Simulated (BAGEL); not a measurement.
# MgNH3O (SMILES [NH2][Mg][OH]): HF/def2-SVPD (density fitting with qzvpp-jkfit)

What is the vertical singlet–triplet gap of MgNH3O at HF/def2-SVPD (density fitting with qzvpp-jkfit)? 

The results are computed with BAGEL 1.2.2.

## Step 1: The molecule

The species is MgNH3O (6 atoms), meant as a singlet with charge 0. As SMILES, `[NH2][Mg][OH]`. Geometry: relaxed at PBE0-D4/def2-TZVP.

Bond lengths: N1–Mg2 1.882 Å, Mg2–O3 1.770 Å, N1–H4 1.009 Å, N1–H5 1.009 Å, O3–H6 0.948 Å. Angles: N1–Mg2–O3 177.6°, Mg2–N1–H4 126.4°, Mg2–N1–H5 126.4°, Mg2–O3–H6 156.3°, H4–N1–H5 107.2°.

## Step 2: A single-point energy at HF/def2-SVPD (density fitting with qzvpp-jkfit)

calc.json

```json
{ "bagel" : [

{
  "title" : "molecule",
  "basis" : "def2-svpd.json",
  "df_basis" : "qzvpp-jkfit",
  "angstrom" : true,
  "geometry" : [
    { "atom" : "N", "xyz" : [   -1.071900,    0.333800,   -0.957900 ] },
    { "atom" : "Mg", "xyz" : [    0.300000,   -0.141800,    0.238900 ] },
    { "atom" : "O", "xyz" : [    1.586400,   -0.657900,    1.340000 ] },
    { "atom" : "H", "xyz" : [   -0.953800,    0.649000,   -1.908700 ] },
    { "atom" : "H", "xyz" : [   -2.063000,    0.307800,   -0.772800 ] },
    { "atom" : "H", "xyz" : [    2.244400,   -0.555000,    2.014100 ] }
  ]
},
{
  "title" : "hf"
},
{
  "title" : "print",
  "file" : "orbitals.molden",
  "orbitals" : true
}

]}
```

The basis set def2-SVPD is read from a file made from the Basis Set Exchange's data (not shown).

Launch:

```sh
BAGEL_NUM_THREADS=1 BAGEL calc.json > calc.out
```

Standard output:

```text
* using 1 threads per process

  ===============================================================
  ===============================================================

  *** Geometry ***

  { "atom" : "N", "xyz" : [     -2.025597,      0.630791,     -1.810169 ] },
  { "atom" : "Mg", "xyz" : [      0.566918,     -0.267963,      0.451456 ] },
  { "atom" : "O", "xyz" : [      2.997862,     -1.243251,      2.532233 ] },
  { "atom" : "H", "xyz" : [     -1.802421,      1.226432,     -3.606920 ] },
  { "atom" : "H", "xyz" : [     -3.898505,      0.581658,     -1.460380 ] },
  { "atom" : "H", "xyz" : [      4.241301,     -1.048798,      3.806097 ] },

  Number of auxiliary basis functions:      320

  Since a DF basis is specified, we compute 2- and 3-index integrals:
    o Being stored without compression. Storage requirement is 0.020 GB

  Number of basis functions:       88
  Number of electrons      :       30

    * METHOD: MOLECULE                             0.10

  *** RHF ***

  === Nuclear Repulsion ===
    82.8022928273

      * DIIS with orbital gradients will be used.

  === RHF iteration (def2-svpd.json) ===
      0       -330.20149030          0.03141346           0.03
      1       -330.37610137          0.02570190           0.03
      2       -330.56538786          0.00163119           0.03
      3       -330.56650542          0.00078654           0.03
      4       -330.56676308          0.00020723           0.03
      5       -330.56679054          0.00004401           0.03
      6       -330.56679269          0.00001155           0.03
      7       -330.56679283          0.00000307           0.03
      8       -330.56679284          0.00000082           0.03
      9       -330.56679284          0.00000032           0.03
     10       -330.56679284          0.00000012           0.03
     11       -330.56679284          0.00000003           0.03
     12       -330.56679284          0.00000002           0.03
     13       -330.56679284          0.00000000           0.03
    * SCF iteration converged.

    * Permanent dipole moment:
           (    0.055356,    -0.287278,    -0.032643) a.u.

    * METHOD: HF                                   0.49

    * METHOD: PRINT                                0.02

  ===============================================================
```

It took 0.77 s on 1 thread of Arm Neoverse V1, shared host; peak memory 0.083 GiB.

## Step 3: The triplet

hf.json

```json
{ "bagel": [

{
  "title": "molecule",
  "basis": "def2-svpd.json",
  "df_basis": "qzvpp-jkfit",
  "angstrom": true,
  "geometry": [
    { "atom": "N", "xyz": [   -1.071900,    0.333800,   -0.957900 ] },
    { "atom": "Mg", "xyz": [    0.300000,   -0.141800,    0.238900 ] },
    { "atom": "O", "xyz": [    1.586400,   -0.657900,    1.340000 ] },
    { "atom": "H", "xyz": [   -0.953800,    0.649000,   -1.908700 ] },
    { "atom": "H", "xyz": [   -2.063000,    0.307800,   -0.772800 ] },
    { "atom": "H", "xyz": [    2.244400,   -0.555000,    2.014100 ] }
  ]
},
{ "title": "uhf", "nopen": 2 },
{ "title": "print", "file": "orbitals.molden", "orbitals": true }

]}
```

The basis set def2-SVPD is read from a file made from the Basis Set Exchange's data (not shown).

Launch:

```sh
BAGEL_NUM_THREADS=1 BAGEL hf.json > hf.out
```

Standard output:

```text
* using 1 threads per process

  ===============================================================
  ===============================================================

  *** Geometry ***

  { "atom" : "N", "xyz" : [     -2.025597,      0.630791,     -1.810169 ] },
  { "atom" : "Mg", "xyz" : [      0.566918,     -0.267963,      0.451456 ] },
  { "atom" : "O", "xyz" : [      2.997862,     -1.243251,      2.532233 ] },
  { "atom" : "H", "xyz" : [     -1.802421,      1.226432,     -3.606920 ] },
  { "atom" : "H", "xyz" : [     -3.898505,      0.581658,     -1.460380 ] },
  { "atom" : "H", "xyz" : [      4.241301,     -1.048798,      3.806097 ] },

  Number of auxiliary basis functions:      320

  Since a DF basis is specified, we compute 2- and 3-index integrals:
    o Being stored without compression. Storage requirement is 0.020 GB

  Number of basis functions:       88
  Number of electrons      :       30

    * METHOD: MOLECULE                             0.10

  *** Open-shell HF ***

  === Nuclear Repulsion ===
    82.8022928273

      * DIIS with orbital gradients will be used.

  === UHF iteration (def2-svpd.json) ===
      0       -330.13990404          0.05222135           0.06
      1       -330.24757232          0.05258248           0.06
      2       -330.33677145          0.03561330           0.06
      3       -330.44847718          0.00188920           0.05
      4       -330.44969115          0.00052042           0.06
      5       -330.44993816          0.00022429           0.06
      6       -330.45001731          0.00012773           0.06
      7       -330.45004903          0.00005013           0.06
      8       -330.45005301          0.00002034           0.06
      9       -330.45005355          0.00001123           0.06
     10       -330.45005374          0.00000806           0.06
     11       -330.45005387          0.00000401           0.05
     12       -330.45005389          0.00000213           0.06
     13       -330.45005389          0.00000087           0.06
     14       -330.45005389          0.00000047           0.06
     15       -330.45005390          0.00000026           0.06
     16       -330.45005390          0.00000012           0.06
     17       -330.45005390          0.00000006           0.06
     18       -330.45005390          0.00000004           0.06
     19       -330.45005390          0.00000003           0.06
     20       -330.45005390          0.00000002           0.06
     21       -330.45005390          0.00000001           0.06
     22       -330.45005390          0.00000001           0.06
    * SCF iteration converged.

    * S^2 (UHF) is 2.0084

    * Permanent dipole moment:
           (    1.243288,    -0.548918,     1.048833) a.u.

    * METHOD: UHF                                  1.41

    * METHOD: PRINT                                0.02

  ===============================================================
```

Wall time 1.7 s (1 thread of Arm Neoverse V1, shared host); peak memory 0.083 GiB.

## Step 4: Outcome

Level: HF/def2-SVPD (density fitting with qzvpp-jkfit).

| quantity | value |
| --- | --- |
| singlet: total energy | -330.56679 Eh |
| singlet: dipole moment | 0.75 D |
| singlet: HOMO energy | -9.69 eV |
| singlet: LUMO energy | 0.93 eV |
| singlet: HOMO–LUMO gap | 10.62 eV |
| triplet: total energy | -330.45005 Eh |
| triplet: dipole moment | 4.36 D |
| triplet: ⟨S²⟩ | 2.008 |
| vertical energy of the triplet above the singlet | 3.177 eV |

**Reading.** At this shape the triplet lies 3.18 eV (73 kcal/mol) above the singlet.
